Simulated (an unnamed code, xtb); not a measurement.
# Isomers of C3H2N+ in order of energy

3 gas-phase structures of C3H2N+, found in a search over its isomers (lower ones may exist). Each was relaxed with GFN2-xTB:

A. a singlet given by its coordinates
B. `C#C[N+]#C`, a singlet
C. `C=[C+]C#N`, a singlet

A (Å):

```json
{"atom": "C", "x (Å)": "-1.8880", "y (Å)": "-2.4666", "z (Å)": "2.1734"}
{"atom": "C", "x (Å)": "-1.2115", "y (Å)": "-1.9220", "z (Å)": "1.3273"}
{"atom": "C", "x (Å)": "-0.4672", "y (Å)": "-1.3111", "z (Å)": "0.3986"}
{"atom": "N", "x (Å)": "0.1634", "y (Å)": "-0.7842", "z (Å)": "-0.4073"}
{"atom": "H", "x (Å)": "-2.4874", "y (Å)": "-2.9469", "z (Å)": "2.9050"}
{"atom": "H", "x (Å)": "0.7213", "y (Å)": "-0.3191", "z (Å)": "-1.1003"}
```

Close contacts (Å): C1–C2 1.21, C2–C3 1.34, C3–N4 1.15, C1–H5 1.06, N4–H6 1.00.

Problem. Make a reasoned guess at their ranking by r2SCAN-D4/def2-SVP single-point energy.

Solution. Calculated order at r2SCAN-D4/def2-SVP: A (0.000), B (0.831), C (1.726) eV.

Energies above the lowest of each column, in eV; the last columns are at B3LYP-D3(BJ)/def2-SVP geometries:

| structure | GFN2-xTB | HF/STO-3G | r2SCAN-D4/def2-SVP | B3LYP-D3(BJ)/def2-SVP | CCSD(T)/def2-TZVPP |
| --- | --- | --- | --- | --- | --- |
| A | 0.000 | 0.000 | 0.000 | 0.000 | 0.000 |
| B | 0.250 | 0.843 | 0.831 | 0.783 | 0.825 |
| C | 1.736 | 1.200 | 1.726 | 1.647 | 1.686 |

Every level run on A puts it lowest or level with the lowest. Large T1 diagnostics make some coupled-cluster values less sure.

Programs: unnamed code, xtb 6.7.1.

Wall times with 6 atoms in the input: unnamed code (15 runs), 0.14 to 50 s each. They ran on one thread of Intel Xeon Platinum 8259CL (Skylake/Cascade Lake). Each time covers all that its run computed. The hosts were shared, so the times are rough. The unnamed code was a development build.
